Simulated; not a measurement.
Born–Oppenheimer molecular dynamics of FH4OSi (7 atoms, charge 0, multiplicity 2). It starts at the highest image of a converged band. Of that band: Neighbouring images differ by up to 2.9 eV, so the band resolves the path poorly. A vibrational analysis at the climbing image gives 2 clearly imaginary modes (137i, 55i cm⁻¹): a point of higher order. A lower path may pass nearby, or the ends, which weren't checked, may share the extra mode.

Method: UKS PBE0-D4/def2-SVP.

| Property | Result |
| --- | --- |
| ensemble | NVE (velocity Verlet) |
| time step | 0.5 fs |
| steps asked | 200 |
| starting velocities drawn for | 100 K |
| seed | 9824 |

First frame:

```xyz
7
Properties=species:S:1:pos:R:3
Si 0.070 0.104 -0.311
F -0.041 -0.054 2.377
H 1.490 0.093 -0.772
H -0.637 1.345 -0.745
H -0.655 -1.120 -0.766
O -0.131 -0.163 3.820
H -0.609 -1.006 3.856
```

(1) What does the run give?

(2) What happens to the structure?

(3) How do temperature and energy run in time?

Results:

(1) All steps were run.

```json
{"steps done": "200", "time covered": "100 fs", "mean temperature over the second half": "454 K", "spread of the potential energy over the second half": "74.6 meV per atom", "mean potential energy of the second half above the start": "-32.7 meV per atom"}
```

The conserved energy stayed within 0.078 meV per atom of its start (net change -0.0033 meV per atom), so the integration is sound. The kinetic energy rose, since the run started high on the potential surface and went downhill. It ends in pieces (FH3Si + HO), so much of that is their flight and rotation, not heat. A run of 0.1 ps of so small a system gives no equilibrium averages.

(2) Between its relaxed ends the band would form F2–O6 and break Si1–F2. These pairs go: F2–O6 1.45 → 2.03 Å, Si1–F2 2.70 → 2.04 Å. In the last frame they stand as before the step (other bonds may differ from the relaxed reactants and products). It ends as FH3Si + HO. Pairs count as bonded within 1.25 times the sum of covalent radii (0.12 Å more for H–H). The details hang on the random start.

(3) 
```csv
time (fs),T (K),potential energy less start (eV),conserved less start (meV/atom)
0,100,0.000,0.00
8,81,0.012,0.00
16,86,0.009,0.00
24,79,0.014,0.01
32,59,0.027,0.01
40,53,0.030,0.01
48,47,0.034,0.01
56,42,0.038,0.01
64,49,0.033,0.01
72,78,0.014,0.01
80,121,-0.014,0.01
88,368,-0.173,0.03
96,1894,-1.159,0.05
```

Time of the run: 3.2 min on 2 threads of Intel(R) Xeon(R) 6975P-C (Granite Rapids), with other jobs on the host, peak memory 0.18 GiB.
